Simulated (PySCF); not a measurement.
Bonding in `CC(C)[S-]`

Species: C3H7S (charge -1).
SMILES with atom numbers: `[CH3:1][CH:2]([CH3:3])[S-:4]` (hydrogens: H5, H6, H7 on C1; H8 on C2; H9, H10, H11 on C3)

Cartesian coordinates in Å at the GFN2-xTB level; atoms count from 1:
```
atom  x, y, z in Å
C1    -1.270   -0.098   -0.166
C2     0.105    0.567   -0.154
C3     1.146   -0.381    0.438
S4     0.583    1.091   -1.822
H5    -2.010    0.585   -0.582
H6    -1.583   -0.390    0.843
H7    -1.240   -0.987   -0.796
H8     0.051    1.469    0.480
H9     0.883   -0.679    1.460
H10    2.122    0.101    0.452
H11    1.218   -1.275   -0.181
```

Bond orders from the PBE0/pcSseg-1 density (PySCF). Isolated species at its GFN2-xTB geometry, gas phase. The pcSseg-1 basis has no diffuse functions, a weakness for an anion. The HOMO energy is positive at this level (+0.59 eV), so the outermost electrons may be held by the finite basis alone.

**Question.** Where do the orders between heavy atoms depart from those drawn in the SMILES?

**Answer.** The largest departure is 0.103, at C2–S4 (drawn single, 1.103).

**Question.** Give the Mayer order of every bond between heavy atoms, beside its length.

**Answer.** 
```json
{"bond": "C1–C2", "drawn as": "single", "length (Å)": "1.528", "Mayer order": "0.990"}
{"bond": "C2–C3", "drawn as": "single", "length (Å)": "1.528", "Mayer order": "0.990"}
{"bond": "C2–S4", "drawn as": "single", "length (Å)": "1.812", "Mayer order": "1.103"}
```

**Question.** And the bonds to hydrogen?

**Answer.** C–H: 0.94 to 0.97 (7 bonds).

**Question.** Sum the orders of all bonds at each heavy atom with more than one neighbour and set the sums beside the valence in the SMILES.

**Answer.** C1 3.882 (drawn 4), C2 4.026 (drawn 4), C3 3.883 (drawn 4). Orders between atoms that aren't bonded are not in these sums.

The Mayer order sums products of elements of PS (density times overlap matrix) between the two atoms' basis functions, so it depends on the basis set.

The PBE0/pcSseg-1 NMR shielding run behind this (11 atoms in its input) took 8 s (wall time) on one thread (processor not recorded).
